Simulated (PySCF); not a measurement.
FLi, triplet, at the geometry of the source list (a higher spin typed on purpose: for a closed-shell molecule this is an excited state). Base run: HF/def2-SVP (PySCF).

Here is a job for PySCF.
```python
from pyscf import gto, scf

mol = gto.M(
    atom='''
Li   -0.406400   -0.335100   -0.549000
F     0.406400    0.335100    0.549000
''',
    basis='def2-svp',
    charge=0,
    spin=2,
    verbose=4,
)

mf = scf.UHF(mol)
mf.kernel()
mf.analyze()
```

The base run was repeated with changes; each row names its change, and settings that it needs were set with it.

| change | E (Eh) | HOMO (eV) | dipole (D) | <S^2> |
|---|---|---|---|---|
| base | -106.67367 | -4.74 | 3.02 | 2.002 |
| functional = bhandhlyp | -107.06688 | -3.71 | 2.67 | 2.002 |
| functional = hse06 | -106.99265 | -2.94 | 2.72 | 2.001 |
| functional = wb97x | -107.05977 | -4.69 | 3.18 | 2.001 |
| functional = pbe0; dispersion = d3bjm | -106.98176 | -3.30 | 2.74 | 2.001 |
| functional = b97-1 | -107.06237 | -3.07 | 2.88 | 2.001 |
| functional = x3lyp | -107.06457 | -3.16 | 2.57 | 2.001 |
| functional = pbe; dispersion = d4 | -106.96953 | -2.75 | 2.64 | 2.001 |
| functional = b97m_v | -107.07558 | -2.49 | 1.95 | 2.002 |
| functional = lc_wpbe | -107.02055 | -4.99 | 3.11 | 2.001 |
| functional = blyp | -107.07915 | -2.57 | 2.53 | 2.001 |
| functional = camb3lyp | -107.05672 | -4.11 | 2.68 | 2.001 |
| functional = mn15 | -107.00121 | -2.98 | 1.94 | 2.000 |

Absolute energies of different levels of theory aren't comparable as measures of quality.

Open shells are given as the SCF converged; they aren't shown to be the lowest states, and a large step between rows can be another state.
